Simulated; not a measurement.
One start relaxed at several levels (unnamed code in def2-TZVP; correlated levels with the program's default frozen cores; the program runs unrestricted): C2H4, multiplicity 3.

```xyz
6

C     -0.6739     0.0239     0.0147
C      0.6802    -0.0339     0.0110
H     -1.2471    -0.8257     0.1452
H     -1.1655     0.9548    -0.2032
H      1.2440     0.8723    -0.1403
H      1.1624    -0.9914     0.1726
```
Charge 0, spin multiplicity 3.

MP2 started from a stationary point reached with r2SCANh/def2-TZVP; CCSD(T) started from a stationary point reached with r2SCANh/def2-TZVP. Bonds are judged by distance (1.2 times the sum of covalent radii, 1.32 for bridging hydrogen, 1.5 where pieces are held stiffly; atoms across a flat four-ring of two O, N, S or halogen bridges, and doubly bridged s-block atoms, are not joined).

The multiplicity alone is fixed; the levels may sit in different spatial states.

```tsv
level	first stationary point	lowering from it (kcal/mol)	final structure	point group	C–C bonds (Å)	C–H bonds (Å)	lowest mode (cm⁻¹)	rough cost (core-s, shared machine)
r2SCANh	minimum	0.0	same bonds	D2d	1.442	1.085	439	50
CAM-B3LYP	minimum	0.0	same bonds	D2d	1.442	1.085	446	40
MP2	minimum	0.0	same bonds	D2d	1.451	1.082	398	30 (from a pre-relaxed start)
CCSD(T)	minimum	0.0	same bonds	D2d	1.456	1.087	398	900 (from a pre-relaxed start)
```

r2SCANh: At this level the state lies 56.6 kcal/mol above the end found at multiplicity 1.
r2SCANh: At the end point <S²> = 2.01.
CAM-B3LYP: At this level the state lies 63.8 kcal/mol above the end found at multiplicity 1.
CAM-B3LYP: At the end point <S²> = 2.00.
MP2: At this level the state lies 70.1 kcal/mol above the end found at multiplicity 1.
MP2, CCSD(T): At the end point <S²> of the reference = 2.01.
CCSD(T): At this level the state lies 67.9 kcal/mol above the end found at multiplicity 1.
